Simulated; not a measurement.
A nudged elastic band was laid between two geometries of CH7AlS (10 atoms, charge 0, multiplicity 1).

Method: RKS PBE0-D4/def2-SVP.

```yaml
movable_images: 5
climbing_image: yes
spring: 5.0 eV/Å²
optimiser: quadratic models (default)
start_path: through a guess of the saddle point
force_threshold: 0.05 eV/Å
iteration_limit: 60
end_points: relaxed
```

Image 0:

```xyz
10
Properties=species:S:1:pos:R:3
Al 0.089 -0.082 0.243
C -0.132 0.272 2.172
H -1.134 0.004 2.549
H 0.616 -0.250 2.793
H -0.004 1.351 2.373
H 1.570 -0.166 -0.363
H -1.122 0.256 -0.749
S -0.310 -2.637 0.211
H -1.439 -2.665 0.954
H 0.472 -2.971 1.261
```

Image 6:

```xyz
10
Properties=species:S:1:pos:R:3
Al 0.020 -0.733 -0.280
C 0.007 -0.050 2.578
H -0.949 0.167 3.072
H 0.830 -0.043 3.305
H 0.203 0.729 1.826
H 1.487 -0.155 -0.408
H -1.309 0.120 -0.420
S -0.141 -2.925 -0.199
H -1.493 -2.935 -0.169
H -0.048 -1.062 2.139
```

Q: What changes between the two ends?

A: Bonds broken: Al1–C2, S8–H10. Bonds formed: C2–H10. CH7AlS becomes AlH3S + CH4.

Q: Give the energies along the band, and the barrier.

A: It converged. The highest image is number 4 of 0 to 6, 59.6 kJ/mol above the first end and 138.9 kJ/mol above the last; the last end lies 79.3 kJ/mol below the first. Neighbouring images differ by up to 1.3 eV, so the band resolves the path poorly. A vibrational analysis at the climbing image gives one clearly imaginary mode, 998i cm⁻¹: a first-order saddle point. The orbitals stay closed-shell, which can raise the energy where a bond breaks towards radicals; this wasn't checked here.

```
image  path coordinate (Å)  energy (kJ/mol)  Al1–C2 (Å)  S8–H10 (Å)  C2–H10 (Å)
    0                 0.00              0.0        1.97        1.35        3.42
    1                 0.63              0.9        1.97        1.35        3.20
    2                 1.26              4.3        1.98        1.35        2.76
    3                 1.89             25.1        1.99        1.37        2.13
    4                 2.52             59.6        2.09        1.58        1.56
    5                 3.48            -66.9        2.61        2.45        1.11
    6                 4.44            -79.3        2.94        2.99        1.10
```

Q: What is the geometry of the highest image?

A: 
```xyz
10
Properties=species:S:1:pos:R:3
Al 0.138 -0.347 0.123
C -0.049 -0.092 2.188
H -0.934 -0.352 2.791
H 0.857 -0.271 2.787
H -0.123 1.005 2.038
H 1.645 -0.100 -0.300
H -1.152 0.182 -0.635
S -0.138 -2.727 0.533
H -1.479 -2.672 0.372
H -0.157 -1.514 1.547
```

The run took 120 s on 2 threads of Arm Neoverse V1, with other jobs on the host, peak memory 0.17 GiB.
